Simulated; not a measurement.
## MoRu₃: from a trial structure to a relaxed crystal

Computed with DFT PBE, scalar-relativistic, plane waves, PAW. Cutoff 420 eV, Γ-centred k mesh, Gaussian smearing, no spin polarisation in the final step.

MoRu₃ was placed on the BiF3 (D0_3) structure type (Fm-3m, No. 225), with Mo in place of Bi, Ru in place of F, at a guessed volume.

```
CELL_PARAMETERS angstrom
0.00000 3.10817 3.10817
3.10817 0.00000 3.10817
3.10817 3.10817 0.00000
ATOMIC_POSITIONS crystal
Mo 0.00000 0.00000 0.00000
Ru 0.50000 0.50000 0.50000
Ru 0.25000 0.25000 0.25000
Ru 0.75000 0.75000 0.75000
```

Cell and atoms relax at zero pressure; the relaxation can't lower the symmetry of the start. After a coarse first stage the cell is made exact in the group found at 0.06 Å.

The zero of energy is the elements' standard structures at the same level; no fitted shifts are applied.

Task: Describe the relaxed structure.

Result: It keeps Fm-3m (No. 225). The result has the BiF3 (D0_3) structure. Conventional cell: a = 6.158 Å. Around Mo lie 8 Ru at 2.67 Å and 6 Ru at 3.08 Å; Ru on Wyckoff site b (1 atom of the primitive cell) is coordinated by 8 Ru at 2.67 Å and 6 Mo at 3.08 Å; Ru on Wyckoff site c (2 atoms of the primitive cell) is coordinated by 4 Mo at 2.67 Å, 4 Ru at 2.67 Å and 6 Ru at 3.08 Å.

```xyz
4
Lattice="0.0000 3.0788 3.0788 3.0788 0.0000 3.0788 3.0788 3.0788 0.0000" Properties=species:S:1:pos:R:3 pbc="T T T"
Mo    0.0000    0.0000    0.0000
Ru    3.0788    3.0788    3.0788
Ru    1.5394    1.5394    1.5394
Ru    4.6182    4.6182    4.6182
```

Task: What are its volume, energy, density and gap?

Result: The volume per atom is 14.59 Å³. The density is 11.36 g/cm³, the energy over the elements is 0.44 eV/atom and the gap on the 14×14×14 mesh is 0 eV (a metal).

The final run used a 14×14×14 mesh on its 4-atom cell and 0.10 eV smearing. For metals, differences of a few meV/atom aren't resolved. A structure relaxed within its symmetry needn't be a true minimum. The steps took about 40 core-seconds in all.

Cost: 3 runs of about 0.73 core-minutes in all, on Arm Neoverse V2 (shared hosts).